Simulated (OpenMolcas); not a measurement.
# NH3 (ammonia), step by step

We compute a single-point energy (HF/ANO-S-VDZP), then a single-point energy (CASSCF(2,2)/ANO-S-VDZP), then a single-point energy (CASPT2(2,2)/ANO-S-VDZP) of NH3 (ammonia). 

The calculation is run with OpenMolcas 26.06.

### Step 1. The system as given

NH3: 4 atoms, total charge 0, spin state singlet. SMILES: `N`. The coordinates come from a GFN2-xTB relaxation.

Bond lengths: N1–H2 1.013 Å, N1–H3 1.013 Å, N1–H4 1.013 Å. Angles: H2–N1–H3 107.7°, H2–N1–H4 107.7°, H3–N1–H4 107.7°.

### Step 2. A single-point energy at HF/ANO-S-VDZP (run 1)

The input, geom.xyz:

```xyz
4

N     -0.068160     0.242830     0.108060
H      0.491930    -0.300470     0.753380
H     -0.891960    -0.300620    -0.118350
H      0.468190     0.358250    -0.743090
```

The input, step1.input:

```
>>> EXPORT MOLCAS_PRINT=2
&GATEWAY
Coord=geom.xyz
Basis=ANO-S-VDZP
Group=NoSym
&SEWARD
&SCF
PrOrbitals=1 1
```

The run is started by

```sh
export MOLCAS_MEM=1860
pymolcas step1.input > step1.log
```

The log of the run:

```text
--- Start Module: gateway ---
[...]
--- Stop Module: gateway /rc=_RC_ALL_IS_WELL_ ---
--- Start Module: seward ---
[...]
      Basis functions           29
--- Stop Module: seward /rc=_RC_ALL_IS_WELL_ ---
--- Start Module: scf ---
[...]
       Convergence after  10 Iterations
[...]
::    Total SCF energy                                -56.2091196334
[...]
      Total spin, S                                     0.0000000000
[...]
      Total electronic charge=   10.000000
      Total            charge=   -0.000000
[...]
      Dipole Moment (debye):
      Origin of the operator (angstrom)=   -0.0520    0.1853    0.0825
                   X=  3.9880E-01               Y= -1.4221E+00               Z= -6.3256E-01           Total=  1.6067E+00
      Quadrupole Moment (debye*angstrom):
[...]
--- Stop Module: scf /rc=_RC_ALL_IS_WELL_ ---
[...]
```

Run time: 1.8 s. Hardware: 1 thread of Arm Neoverse V1, shared host; peak memory 0.37 GiB.

### Step 3. A single-point energy at CASSCF(2,2)/ANO-S-VDZP (run 2)

geom.xyz is that of step 2.

The input, step2.inp:

```
* H3N CASSCF

&GATEWAY
  Coord
  geom.xyz
  Basis
  ANO-S-VDZP
  Group
  NoSym

&SEWARD

&RASSCF
  FileOrb
  $CurrDir/step1.ScfOrb
  Spin
  1
  Nactel
  2 0 0
  Inactive
  4
  Ras2
  2
  OrbListing
  Nothing
  OrbAppear
  Compact
```

The run is started by

```sh
export MOLCAS_MEM=1860
pymolcas step2.inp > step2.log
```

The log of the run:

```text
--- Start Module: gateway ---
[...]
--- Stop Module: gateway /rc=_RC_ALL_IS_WELL_ ---
--- Start Module: seward ---
[...]
      Basis functions           29
--- Stop Module: seward /rc=_RC_ALL_IS_WELL_ ---
--- Start Module: rasscf ---
[...]
      Number of active orbitals                  2
[...]
      Spin quantum number                      0.0
[...]
      Active orbitals                            2
[...]
      Number of CSFs                             3
[...]
      Number of root(s) required                 1
[...]
      Convergence after 11 iterations
[...]
      printout of CI-coefficients larger than  0.05 for root  1
      energy=     -56.220101
      conf/sym  11     Coeff  Weight
             1  20   0.99713 0.99426
             3  02  -0.07575 0.00574
      Natural orbitals and occupation numbers for root  1
      sym 1:   1.988523   0.011477
      ************************************************************************************************************************
      *                                                    Final results                                                     *
[...]
::    RASSCF root number  1 Total energy:    -56.22010101
[...]
      Total electronic charge=   10.000000
      Total            charge=   -0.000000
[...]
      Dipole Moment (debye):
      Origin of the operator (angstrom)=   -0.0520    0.1853    0.0825
                   X=  3.9244E-01               Y= -1.3994E+00               Z= -6.2246E-01           Total=  1.5810E+00
      Quadrupole Moment (debye*angstrom):
[...]
--- Stop Module: rasscf /rc=_RC_ALL_IS_WELL_ ---
[...]
```

It took 1.9 s on 1 thread of Arm Neoverse V1, shared host; peak memory 0.37 GiB.

### Step 4. The energy at CASPT2(2,2)/ANO-S-VDZP (ipea shift 0.25 Eh, pt2 variant SS) (run 3)

geom.xyz is that of step 3.

The input, step3.inp:

```
* H3N CASPT2

&GATEWAY
 Coord
 geom.xyz
 Basis
 ANO-S-VDZP
 Group
 NoSym

&SEWARD

&RASSCF
 FileOrb
 $CurrDir/step2.RasOrb
 Spin
 1
 Nactel
 2 0 0
 Inactive
 4
 Ras2
 2
 OrbListing
 Nothing
 OrbAppear
 Compact

&CASPT2
 Imaginary
 0.2
```

The run is started by

```sh
export MOLCAS_MEM=1860
pymolcas step3.inp > step3.log
```

The log of the run:

```text
--- Start Module: gateway ---
[...]
--- Stop Module: gateway /rc=_RC_ALL_IS_WELL_ ---
[...]
      Basis functions           29
[...]
--- Start Module: rasscf ---
[...]
      Number of active orbitals                  2
[...]
      Spin quantum number                      0.0
[...]
      Active orbitals                            2
[...]
      Number of CSFs                             3
[...]
      Number of root(s) required                 1
[...]
      Convergence after  4 iterations
[...]
      printout of CI-coefficients larger than  0.05 for root  1
      energy=     -56.220101
      conf/sym  11     Coeff  Weight
             1  20   0.99713 0.99426
             3  02  -0.07575 0.00574
      Natural orbitals and occupation numbers for root  1
      sym 1:   1.988523   0.011477
      ************************************************************************************************************************
      *                                                    Final results                                                     *
[...]
::    RASSCF root number  1 Total energy:    -56.22010101
[...]
      Total electronic charge=   10.000000
      Total            charge=   -0.000000
[...]
      Dipole Moment (debye):
      Origin of the operator (angstrom)=   -0.0520    0.1853    0.0825
                   X=  3.9246E-01               Y= -1.3994E+00               Z= -6.2248E-01           Total=  1.5811E+00
      Quadrupole Moment (debye*angstrom):
[...]
--- Stop Module: rasscf /rc=_RC_ALL_IS_WELL_ ---
--- Start Module: caspt2 ---
[...]
      E2 (Variational):          -0.1706084129
      Total energy:             -56.3907094232
[...]
      Reference weight:           0.94906
[...]
::    CASPT2 Root  1     Total energy:    -56.39070942
[...]
--- Stop Module: caspt2 /rc=_RC_ALL_IS_WELL_ ---
[...]
```

Wall time 1.9 s (1 thread of Arm Neoverse V1, shared host); peak memory 0.37 GiB.

### Step 5. Outcome

| quantity | value |
| --- | --- |
| run 1, HF/ANO-S-VDZP: total energy | -56.20912 Eh |
| run 1, HF/ANO-S-VDZP: dipole moment | 1.61 D |
| run 1, HF/ANO-S-VDZP: HOMO energy | -11.67 eV |
| run 1, HF/ANO-S-VDZP: LUMO energy | 2.91 eV |
| run 1, HF/ANO-S-VDZP: HOMO–LUMO gap | 14.59 eV |
| run 2, CASSCF(2,2)/ANO-S-VDZP: total energy | -56.22010 Eh |
| run 2, CASSCF(2,2)/ANO-S-VDZP: dipole moment (CASSCF density) | 1.58 D |
| run 3, CASPT2(2,2)/ANO-S-VDZP: total energy | -56.39071 Eh |
| run 3, CASPT2(2,2)/ANO-S-VDZP: dipole moment (CASSCF density) | 1.58 D |

**Reading.** Mulliken charges (run 1, HF/ANO-S-VDZP) run from -0.29 on N1 to +0.10 on H3; they depend strongly on the basis. Mulliken charges (run 2, CASSCF(2,2)/ANO-S-VDZP) run from -0.29 on N1 to +0.10 on H2.
